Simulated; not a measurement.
**Nudged elastic band run: CH6N2OS**

input.yaml

```yaml
crystal:
  periodic: [false, false, false]
  atoms:
    - { symbol: "N", position_ang: [-1.129403, 0.661037, 0.305979] }
    - { symbol: C, position_ang: [0.182962, 0.081305, -0.234113] }
    - { symbol: "N", position_ang: [0.683466, -0.820261, 0.886973] }
    - { symbol: O, position_ang: [1.23192, 1.066535, -0.493965] }
    - { symbol: S, position_ang: [-0.161273, -0.697829, -1.880954] }
    - { symbol: H, position_ang: [-0.846102, 1.152178, 1.205603] }
    - { symbol: H, position_ang: [-1.342515, 1.474406, -0.342624] }
    - { symbol: H, position_ang: [-0.158513, -1.38957, 1.187666] }
    - { symbol: H, position_ang: [1.313919, -1.537591, 0.426203] }
    - { symbol: H, position_ang: [1.664608, 1.122065, 0.437056] }
    - { symbol: H, position_ang: [-1.373768, -1.169176, -1.477325] }
basis:
  gaussian: { orbitals: STO-3G }
hamiltonian:
  xc: b3lyp
  dispersion: d4
neb:
  order_check: false
  images: 9
  f_tol: 0.05
  max_iterations: 60
  final_atoms:
    - { symbol: "N", position_ang: [-0.60946134, 1.11191904, 0.52927574] }
    - { symbol: C, position_ang: [0.16813399, 0.06014405, -0.25094741] }
    - { symbol: "N", position_ang: [0.21722318, -1.14784467, 0.69129266] }
    - { symbol: O, position_ang: [1.4700824, 0.64267154, -0.57549107] }
    - { symbol: S, position_ang: [-0.5254855, -0.49942019, -1.87716081] }
    - { symbol: H, position_ang: [-1.45737756, 0.60699859, 0.915735] }
    - { symbol: H, position_ang: [-1.02190553, 1.76739087, -0.19486949] }
    - { symbol: H, position_ang: [0.97076648, -1.77169256, 0.27768427] }
    - { symbol: H, position_ang: [0.68520538, -0.77374293, 1.56997333] }
    - { symbol: H, position_ang: [1.58281883, 1.28845647, 0.21645742] }
    - { symbol: H, position_ang: [-1.41469932, -1.3417812, -1.28145065] }
  initial_path:
    images:
      - { positions_ang: [[-1.129403, 0.661037, 0.305979], [0.182962, 0.081305, -0.234113], [0.683466, -0.820261, 0.886973], [1.23192, 1.066535, -0.493965], [-0.161273, -0.697829, -1.880954], [-0.846102, 1.152178, 1.205603], [-1.342515, 1.474406, -0.342624], [-0.158513, -1.38957, 1.187666], [1.313919, -1.537591, 0.426203], [1.664608, 1.122065, 0.437056], [-1.373768, -1.169176, -1.477325]] }
      - { positions_ang: [[-1.08049155, 0.68566126, 0.30205464], [0.18943478, 0.10277909, -0.23424829], [0.66076446, -0.79299937, 0.86711842], [1.24486875, 1.07990574, -0.472155], [-0.15635015, -0.69700754, -1.85304634], [-0.8493988, 1.09036146, 1.22608175], [-1.38019317, 1.39109897, -0.37656244], [-0.16998971, -1.34194735, 1.16247755], [1.28693877, -1.50786835, 0.42148958], [1.69499495, 1.0766109, 0.42450167], [-1.37527732, -1.14349581, -1.44721255]] }
      - { positions_ang: [[-1.0315801, 0.71028552, 0.29813028], [0.19590757, 0.12425318, -0.23438358], [0.63806291, -0.76573774, 0.84726384], [1.25781749, 1.09327647, -0.45034499], [-0.1514273, -0.69618608, -1.82513868], [-0.85269561, 1.02854492, 1.24656049], [-1.41787135, 1.30779194, -0.41050087], [-0.18146643, -1.29432469, 1.1372891], [1.25995855, -1.47814571, 0.41677616], [1.72538189, 1.0311568, 0.41194735], [-1.37678663, -1.11781562, -1.41710009]] }
      - { positions_ang: [[-0.98266865, 0.73490978, 0.29420591], [0.20238035, 0.14572727, -0.23451887], [0.61536137, -0.73847611, 0.82740927], [1.27076624, 1.10664721, -0.42853499], [-0.14650445, -0.69536461, -1.79723102], [-0.85599241, 0.96672838, 1.26703924], [-1.45554952, 1.2244849, -0.44443931], [-0.19294314, -1.24670204, 1.11210065], [1.23297832, -1.44842306, 0.41206275], [1.75576884, 0.98570271, 0.39939302], [-1.37829595, -1.09213544, -1.38698764]] }
      - { positions_ang: [[-0.9337572, 0.75953404, 0.29028155], [0.20885314, 0.16720136, -0.23465417], [0.59265982, -0.71121448, 0.80755469], [1.28371498, 1.12001795, -0.40672499], [-0.14158159, -0.69454315, -1.76932336], [-0.85928922, 0.90491185, 1.28751798], [-1.49322769, 1.14117787, -0.47837774], [-0.20441985, -1.19907938, 1.0869122], [1.2059981, -1.41870041, 0.40734933], [1.78615579, 0.94024861, 0.3868387], [-1.37980527, -1.06645525, -1.35687518]] }
      - { positions_ang: [[-0.88484575, 0.7841583, 0.28635719], [0.21532592, 0.18867545, -0.23478946], [0.56995828, -0.68395285, 0.78770011], [1.29666373, 1.13338868, -0.38491498], [-0.13665874, -0.69372169, -1.7414157], [-0.86258602, 0.84309531, 1.30799673], [-1.53090587, 1.05787084, -0.51231618], [-0.21589657, -1.15145673, 1.06172375], [1.17901787, -1.38897777, 0.40263591], [1.81654273, 0.89479451, 0.37428437], [-1.38131458, -1.04077506, -1.32676273]] }
      - { positions_ang: [[-0.82976887, 0.84971045, 0.3349409], [0.20588754, 0.16296917, -0.23802105], [0.49941126, -0.77673121, 0.76841862], [1.33134746, 1.03524525, -0.4230302], [-0.21442409, -0.65486139, -1.76856472], [-0.98154433, 0.79587596, 1.22954438], [-1.4291058, 1.19977484, -0.44882684], [0.02143604, -1.27550389, 0.90491585], [1.08025537, -1.2659308, 0.63610339], [1.76979795, 0.9735269, 0.34271898], [-1.38799153, -1.10097629, -1.31770031]] }
      - { positions_ang: [[-0.77469199, 0.9152626, 0.38352461], [0.19644915, 0.13726289, -0.24125264], [0.42886424, -0.86950958, 0.74913713], [1.3660312, 0.93710182, -0.46114542], [-0.29218945, -0.61600109, -1.79571375], [-1.10050264, 0.74865662, 1.15109204], [-1.32730573, 1.34167885, -0.3853375], [0.25876865, -1.39955106, 0.74810796], [0.98149287, -1.14288383, 0.86957088], [1.72305317, 1.05225929, 0.31115359], [-1.39466848, -1.16117752, -1.3086379]] }
      - { positions_ang: [[-0.71961511, 0.98081474, 0.43210832], [0.18701076, 0.11155661, -0.24448423], [0.35831722, -0.96228794, 0.72985564], [1.40071493, 0.83895839, -0.49926063], [-0.3699548, -0.57714079, -1.82286277], [-1.21946095, 0.70143728, 1.07263969], [-1.22550566, 1.48358286, -0.32184817], [0.49610126, -1.52359822, 0.59130006], [0.88273038, -1.01983687, 1.10303836], [1.67630839, 1.13099168, 0.2795882], [-1.40134543, -1.22137874, -1.29957548]] }
      - { positions_ang: [[-0.66453823, 1.04636689, 0.48069203], [0.17757237, 0.08585033, -0.24771582], [0.2877702, -1.05506631, 0.71057415], [1.43539866, 0.74081497, -0.53737585], [-0.44772015, -0.53828049, -1.85001179], [-1.33841925, 0.65421793, 0.99418735], [-1.12370559, 1.62548686, -0.25835883], [0.73343387, -1.64764539, 0.43449217], [0.78396788, -0.8967899, 1.33650585], [1.62956361, 1.20972407, 0.24802281], [-1.40802238, -1.28157997, -1.29051307]] }
      - { positions_ang: [[-0.60946134, 1.11191904, 0.52927574], [0.16813399, 0.06014405, -0.25094741], [0.21722318, -1.14784467, 0.69129266], [1.4700824, 0.64267154, -0.57549107], [-0.5254855, -0.49942019, -1.87716081], [-1.45737756, 0.60699859, 0.915735], [-1.02190553, 1.76739087, -0.19486949], [0.97076648, -1.77169256, 0.27768427], [0.68520538, -0.77374293, 1.56997333], [1.58281883, 1.28845647, 0.21645742], [-1.41469932, -1.3417812, -1.28145065]] }
```

Command:

```bash
$ dft run input.yaml --threads 1 --pin off --max-ram 2048MiB --backend cpu --events-out ev --progress --plain --runs-dir out
```

Output, in part (warnings, iteration lines, the closing report on the highest movable image, with atoms numbered from 0):

```
NEB end point (image 0): max|allowed force component| = 1.338e-2 eV/Å (the criterion of neb.relax_end_points is 1.000e-2)
NEB end point (image 10): max|allowed force component| = 6.867e-3 eV/Å (the criterion of neb.relax_end_points is 1.000e-2)
NEB iter   1: max|band force component| = 1.423e2 eV/Å  barrier→ = 34.6428 eV  barrier← = 34.6428 eV  Δτ_max = 0.1997 Å  (233 SCF iters)
NEB iter   2: max|band force component| = 3.338e1 eV/Å  barrier→ = 8.6836 eV  barrier← = 8.6836 eV  Δτ_max = 0.2000 Å  (240 SCF iters)
NEB iter   3: max|band force component| = 2.006e1 eV/Å  barrier→ = 4.4209 eV  barrier← = 4.4209 eV  Δτ_max = 0.1991 Å  (251 SCF iters)
NEB iter   4: max|band force component| = 7.675e0 eV/Å  barrier→ = 1.6208 eV  barrier← = 1.6209 eV  Δτ_max = 0.2000 Å  (240 SCF iters)
NEB iter   5: max|band force component| = 2.665e0 eV/Å  barrier→ = 0.6556 eV  barrier← = 0.6556 eV  Δτ_max = 0.1986 Å  (267 SCF iters)
NEB iter   6: max|band force component| = 1.210e0 eV/Å  barrier→ = 0.4158 eV  barrier← = 0.4158 eV  Δτ_max = 0.1541 Å  (243 SCF iters)
NEB iter   7: max|band force component| = 2.299e0 eV/Å  barrier→ = 0.3980 eV  barrier← = 0.3981 eV  Δτ_max = 0.0789 Å  (224 SCF iters)
NEB iter   8: max|band force component| = 4.957e-1 eV/Å  barrier→ = 0.3460 eV  barrier← = 0.3461 eV  CI = image 3  Δτ_max = 0.1040 Å  (225 SCF iters)
NEB iter   9: max|band force component| = 2.375e-1 eV/Å  barrier→ = 0.4009 eV  barrier← = 0.4009 eV  CI = image 3  Δτ_max = 0.0905 Å  (222 SCF iters)
NEB iter  10: max|band force component| = 3.590e-1 eV/Å  barrier→ = 0.4059 eV  barrier← = 0.4060 eV  CI = image 3  Δτ_max = 0.0369 Å  (226 SCF iters)
NEB iter  11: max|band force component| = 9.898e-2 eV/Å  barrier→ = 0.4037 eV  barrier← = 0.4038 eV  CI = image 3  Δτ_max = 0.0452 Å  (228 SCF iters)
NEB iter  12: max|band force component| = 1.179e-1 eV/Å  barrier→ = 0.4035 eV  barrier← = 0.4035 eV  CI = image 3  Δτ_max = 0.0208 Å  (220 SCF iters)
NEB iter  13: max|band force component| = 4.704e-2 eV/Å  barrier→ = 0.4033 eV  barrier← = 0.4033 eV  CI = image 3  Δτ_max = 0.0000 Å  (409 SCF iters)
Total energy: -16794.71595699 eV, -617.1944275522 hartree
Atom 0 at    -0.849512     0.943859     0.297944 Å, force    -0.000607    -0.005988     0.007153 eV/Å
Atom 1 at     0.225404     0.111059    -0.222747 Å, force    -0.007256    -0.004975    -0.005646 eV/Å
Atom 2 at     0.571759    -0.841081     0.933403 Å, force    -0.007705     0.000419    -0.002650 eV/Å
Atom 3 at     1.454437     0.840062    -0.572515 Å, force     0.003357     0.000297     0.001098 eV/Å
Atom 4 at    -0.214802    -0.687738    -1.856334 Å, force     0.006432     0.002942    -0.009845 eV/Å
Atom 5 at    -1.083603     0.901410     1.301465 Å, force     0.000261     0.003059     0.002038 eV/Å
Atom 6 at    -1.446626     1.502650    -0.330369 Å, force     0.003412    -0.002845    -0.001782 eV/Å
Atom 7 at    -0.223777    -1.544305     0.973385 Å, force    -0.002016     0.001500     0.004510 eV/Å
Atom 8 at     1.377046    -1.423215     0.560450 Å, force     0.001520     0.002457    -0.002953 eV/Å
Atom 9 at     1.634413     1.341717     0.305880 Å, force     0.001966     0.002699    -0.000265 eV/Å
Atom 10 at    -1.379440    -1.201320    -1.370063 Å, force     0.000636     0.000433     0.008341 eV/Å
Dipole moment:    -0.359192    -0.117115     0.202829 e Å
```

The forces met the threshold. A vibrational analysis at the climbing image gives one clearly imaginary mode, 633i cm⁻¹: a first-order saddle point. Limits of this set-up: minimal basis.

Final band (atoms are numbered from 1 in the order of the input):

```csv
image,path coordinate (Å),energy (kJ/mol),height of N1 over the plane of its neighbours (Å)
0,0.00,0.0,0.49
1,0.32,1.8,0.47
2,0.63,19.8,0.29
3,0.95,38.9,-0.04
4,1.40,18.4,-0.43
5,1.84,17.3,-0.45
6,2.29,16.5,-0.46
7,2.74,13.1,-0.46
8,3.19,7.4,-0.47
9,3.64,2.1,-0.47
10,4.09,0.0,-0.47
```

Run time: 4.6 min on 1 thread of Arm Neoverse V1, on a shared host, peak memory 0.1 GiB.
